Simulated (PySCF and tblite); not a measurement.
1,3-Pentadiene, (E)-, C5H8, numbered as in [CH2:1]=[CH:2]/[CH:3]=[CH:4]/[CH3:5].

Conformers came from 90 starts (ETKDG and KDG, MMFF94s, GFN2-xTB); geometries are PBE0-D3(BJ)/def2-SVP. Free energies are B3LYP-D3(BJ)/def2-TZVP single points with GFN2-xTB rigid-rotor and vibrational terms (modes under about 100 cm⁻¹ blended into free rotors). Symmetry numbers and mirror images are counted. Conformers within 3 kcal/mol (GFN2-xTB free energy) were kept, 8 at most. GIAO shieldings: wB97X-D/pcSseg-2. Shifts are against TMS (¹H), TMS (¹³C) at the same level. Programs: PySCF with density fitting and tblite.

Torsions listed: C1–C2–C3–C4. Of a mirror pair one member is shown.

```tsv
conformer	shape	weight %	dipole D
1	180°	99.2	0.69
2	29°	0.8	0.56
```

Question: How does the computed dipole moment compare with the measured one in the gas phase?

Answer: Computed: 0.69 D in the leading conformer, 0.69 D as root mean square over the ensemble. Measured: 0.582 D (NIST CCCBDB Release 22 (SRD 101), experimental dipoles), which may belong to one conformer.

Run time: the calculation behind this (13 atoms in its input) took 3 min of wall time on one thread of Arm Neoverse V2. The host was shared with other jobs.
